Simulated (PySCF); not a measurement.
Gas-phase reaction: 2 CH3OH + C4H8 (isobutene) → 2 C2H6 + CH3COOH

Energies from PySCF, thermal terms from the rigid-rotor harmonic-oscillator model, ideal gas at 1 bar. 'Table' is the NASA 1993 thermochemical table (part measured, part estimated). † marks an energy on the PBE0/def2-TZVP geometry and frequencies; other levels use their own. MP2 and CCSD(T) freeze the core. 6-31G* has spherical d functions here. All species are closed-shell singlets. MP2 isn't extrapolated to the basis-set limit; its ΔH°(298 K) is -223.8 kJ in def2-SVP and -188.7 kJ in def2-TZVPP. CCSD(T) isn't extrapolated to the basis-set limit. The harmonic model lacks anharmonicity and excited electronic states, which grow with temperature; levels with a mode under 35 cm⁻¹ are left out. Internal rotation in CH3OH, C4H8 (isobutene), C2H6, CH3COOH is treated as a harmonic vibration of one conformer, which makes the entropy rough.

log10 K (1 bar standard state):

```tsv
T (K)	table	CCSD(T)/def2-SVP†	HF/6-31G*	M06-2X/def2-TZVP†	MP2/def2-SVP†
500	17.3	21.1	22.7	18.1	22.2
1000	7.8	9.9	10.6	8.3	10.4
1400	5.2	6.6	7.2	5.5	7.0
1600	4.4	5.6	6.1	4.7	5.9
2000	3.3	4.2	4.6	3.4	4.5
```
Ten kJ in ΔG° is worth 1.04 decades in K at 500 K and 0.26 at 2000 K.
